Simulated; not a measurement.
## Strength of the C–S bond: C3H6S → C3H5 + HS

Species: C3H6S (allyl mercaptan) `C=CCS`, singlet; C3H5 `[CH2]C=C`, doublet; HS, doublet. 

Shapes, held fixed at every level: PBE0-D4/def2-TZVP. Flexible molecules stand in one conformer, not always the lowest. Programs: an electronic-structure code. The zero-point and thermal change to 298 K, harmonic and unscaled (PBE0-D4/def2-TZVP), is -15.5 kJ/mol.

```tsv
level	kind	ΔH(298 K) (kJ/mol)	core time (sum over the molecules)
PBE-D4/def2-TZVPP	GGA	+249.5	10 s
r2SCAN-D4/def2-TZVPP	meta-GGA	+221.8	19 s
B3LYP-D4/def2-TZVPP	global hybrid	+226.5	14 s
BHLYP-D4/def2-TZVPP	global hybrid	+213.1	10 s
PBE0-D4/def2-TZVPP	global hybrid	+242.1	11 s
r2SCAN0-D4/def2-TZVPP	global hybrid	+216.1	17 s
B2PLYP/def2-TZVPP	double hybrid	+232.8	18 s
```

B2PLYP/def2-TZVPP gives ΔH(298 K) = +232.8 kJ/mol; the levels span +213.1 to +249.5. The median of the levels is +226.5. No measured value is set beside it here. Spin contamination: C3H5 (⟨S²⟩ up to 0.95). Open shells run unrestricted unless RO is named. Core time is wall time times threads, on shared x86 and Arm servers, and rough.

Cost: 24 timed runs behind this (inputs of 2 to 10 atoms) took 0.61 to 87 s of wall time each (median 2.6 s), on 2 threads of AMD EPYC 7R13 (where recorded). Some hosts were shared with other jobs. The program was a development build.
